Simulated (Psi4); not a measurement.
# C3H8O2 (2-methoxyethanol) at CAM-B3LYP/def2-SVP

What is the energy change on altering one bond length of C3H8O2 (2-methoxyethanol) at CAM-B3LYP/def2-SVP? 

The results are computed with Psi4 1.11.

3 further runs of the same task are left out: 1 that didn't finish, 2 set aside as unsound or not needed.

### 1 Starting point

The species is C3H8O2 (13 atoms), meant as a singlet with charge 0. SMILES: `COCCO`. The coordinates come from a PBE0-D4/def2-TZVP relaxation. This is a higher conformer, about 14 kJ/mol above the lowest found by a separate search.

Bond lengths: C1–O2 1.400 Å, O2–C3 1.400 Å, C3–C4 1.514 Å, C4–O5 1.410 Å, C1–H6 1.090 Å, C1–H7 1.099 Å, C1–H8 1.099 Å, C3–H9 1.104 Å, C3–H10 1.100 Å, C4–H11 1.097 Å, C4–H12 1.092 Å, O5–H13 0.960 Å. Some angles: C1–O2–C3 112.6°, O2–C3–C4 108.4°, C3–C4–O5 111.7°, O2–C1–H6 107.6°, O2–C1–H7 111.5°, O2–C1–H8 111.5°, O2–C3–H9 110.5°, O2–C3–H10 111.2°, C4–C3–H9 109.9°, C4–C3–H10 109.6°.

### 2 A single-point energy at CAM-B3LYP/def2-SVP

Contents of job.dat:

```
memory 1600 mb

molecule {
  0 1
  C      1.500200     1.121600     0.970800
  O      0.162300     0.848100     0.662000
  C      0.024000    -0.208700    -0.245700
  C     -1.449900    -0.403900    -0.532700
  O     -1.668200    -1.449700    -1.452500
  H      1.513200     1.951300     1.677800
  H      1.992500     0.253600     1.431600
  H      2.070300     1.406800     0.075800
  H      0.451300    -1.136400     0.173800
  H      0.558800     0.001400    -1.184200
  H     -1.986600    -0.567200     0.410500
  H     -1.854700     0.501700    -0.988300
  H     -1.427800    -2.279900    -1.033700
  symmetry c1
  no_reorient
  no_com
}

set puream true
set e_convergence 1e-09
set d_convergence 1e-08
set scf_type pk
set dft_radial_points 99
set dft_spherical_points 590

e, wfn = energy('cam-b3lyp/def2-SVP', return_wfn=True)
oeprop(wfn, 'DIPOLE', 'MAYER_INDICES', 'LOWDIN_CHARGES')
```

Started as:

```
$ psi4 -i job.dat -o job.out -n 1
```

job.out:

```text
[...]
  Running in c1 symmetry.
[...]
  Nuclear repulsion =  189.566255657449375
[...]
  Multiplicity = 1
[...]
  Nalpha       = 21
  Nbeta        = 21
[...]
    Number of basis functions: 110
[...]
   @RKS iter   1:  -269.00649324379748   -3.92971e-01   6.16912e-03 DIIS/ADIIS
[...]
   @RKS iter  11:  -269.22722953095155   -2.08615e-11   7.83537e-09 DIIS
[...]
    Orbital Energies [Eh]
    ---------------------
    Doubly Occupied:
       1A    -19.207107     2A    -19.200128     3A    -10.303768
       4A    -10.301383     5A    -10.298295     6A     -1.113444
       7A     -1.087089     8A     -0.828747     9A     -0.740197
      10A     -0.685772    11A     -0.589151    12A     -0.563967
      13A     -0.551797    14A     -0.523359    15A     -0.495408
      16A     -0.465644    17A     -0.445971    18A     -0.393773
      19A     -0.384935    20A     -0.338138    21A     -0.325081
[...]
  @RKS Final Energy:  -269.22722953095155
   => Energetics <=
    Nuclear Repulsion Energy =            189.5662556574493749
    One-Electron Energy =                -741.8733843166122597
    Two-Electron Energy =                 309.5012300258766231
    DFT Exchange-Correlation Energy =     -26.4213308976652463
    Empirical Dispersion Energy =           0.0000000000000000
    VV10 Nonlocal Energy =                  0.0000000000000000
    Total Energy =                       -269.2272295309515471
[...]
 Multipole Moments:
 ------------------------------------------------------------------------------------
     Multipole            Electronic (a.u.)      Nuclear  (a.u.)        Total (a.u.)
 ------------------------------------------------------------------------------------
 L = 1.  Multiply by 2.5417464519 to convert [e a0] to [Debye]
 Dipole X            :         20.0638355          -19.4346994            0.6291362
 Dipole Y            :          2.7535972           -3.0755293           -0.3219321
 Dipole Z            :          9.1120977           -8.7046455            0.4074522
 Magnitude           :                                                    0.8157634
[...]
```

Run time: 46 s. Hardware: 1 thread of Intel Xeon Platinum 8488C (Sapphire Rapids), shared host; peak memory 0.71 GiB.

### 3 The distorted shape

Contents of calc.inp:

```
memory 1.6 GB

molecule m {
  0 1
  C      1.569347     1.649976     1.424629
  O      0.231447     1.376476     1.115829
  C      0.024000    -0.208700    -0.245700
  C     -1.449900    -0.403900    -0.532700
  O     -1.668200    -1.449700    -1.452500
  H      1.582347     2.479676     2.131629
  H      2.061647     0.781976     1.885429
  H      2.139447     1.935176     0.529629
  H      0.451300    -1.136400     0.173800
  H      0.558800     0.001400    -1.184200
  H     -1.986600    -0.567200     0.410500
  H     -1.854700     0.501700    -0.988300
  H     -1.427800    -2.279900    -1.033700
  symmetry c1
}

set globals {
  puream               true
  e_convergence        1e-09
  d_convergence        1e-08
  scf_type             pk
  dft_radial_points    99
  dft_spherical_points 590
}

e, wfn = energy("cam-b3lyp/def2-SVP", return_wfn=True)
```

Started as:

```
$ psi4 -i calc.inp -o calc.out -n 1
```

calc.out:

```text
[...]
  Running in c1 symmetry.
[...]
  Nuclear repulsion =  173.488853159232832
[...]
  Multiplicity = 1
[...]
  Nalpha       = 21
  Nbeta        = 21
[...]
    Number of basis functions: 110
[...]
   @RKS iter   1:  -268.89552199658129   -9.09892e-01   6.22007e-03 ADIIS/DIIS
[...]
   @RKS iter  13:  -269.11919804462957   -3.29692e-12   4.75562e-09 DIIS
[...]
    Orbital Energies [Eh]
    ---------------------
    Doubly Occupied:
       1A    -19.221787     2A    -19.197479     3A    -10.336400
       4A    -10.317654     5A    -10.285269     6A     -1.108180
       7A     -1.017004     8A     -0.832541     9A     -0.709816
      10A     -0.699881    11A     -0.595281    12A     -0.540958
      13A     -0.512028    14A     -0.492339    15A     -0.489130
      16A     -0.469226    17A     -0.453693    18A     -0.406774
      19A     -0.363941    20A     -0.327541    21A     -0.303618
[...]
  @RKS Final Energy:  -269.11919804462957
   => Energetics <=
    Nuclear Repulsion Energy =            173.4888531592328320
    One-Electron Energy =                -709.9240293736268086
    Two-Electron Energy =                 293.5902447264943476
    DFT Exchange-Correlation Energy =     -26.2742665567298808
    Empirical Dispersion Energy =           0.0000000000000000
    VV10 Nonlocal Energy =                  0.0000000000000000
    Total Energy =                       -269.1191980446295133
[...]
 Multipole Moments:
 ------------------------------------------------------------------------------------
     Multipole            Electronic (a.u.)      Nuclear  (a.u.)        Total (a.u.)
 ------------------------------------------------------------------------------------
 L = 1.  Multiply by 2.5417464519 to convert [e a0] to [Debye]
 Dipole X            :         -2.9161246            3.3696499            0.4535253
 Dipole Y            :         -1.1364521            0.3244288           -0.8120233
 Dipole Z            :         -1.3814751            1.3772871           -0.0041880
 Magnitude           :                                                    0.9300992
[...]
```

Run time: 55 s. Hardware: 1 thread of Intel Xeon Platinum 8488C (Sapphire Rapids), shared host; peak memory 0.71 GiB.

### 4 Summary of results

At CAM-B3LYP/def2-SVP:

```
                                                         quantity          value
                                        first shape: total energy  -269.22723 Eh
                                       first shape: dipole moment         2.07 D
                                         first shape: HOMO energy       -8.85 eV
                                         first shape: LUMO energy        2.53 eV
                                       first shape: HOMO–LUMO gap       11.37 eV
                                    distorted shape: total energy  -269.11920 Eh
                                   distorted shape: dipole moment         2.36 D
                                     distorted shape: HOMO energy       -8.26 eV
                                     distorted shape: LUMO energy       -0.78 eV
                                   distorted shape: HOMO–LUMO gap        7.48 eV
energy change with the O2–C3 bond stretched from 1.400 to 2.100 Å       2.940 eV
```

**Reading.** With the O2–C3 bond stretched from 1.400 to 2.100 Å the energy rises by 2.94 eV (284 kJ/mol). The first shape isn't relaxed at this level, so the change isn't measured from a minimum.
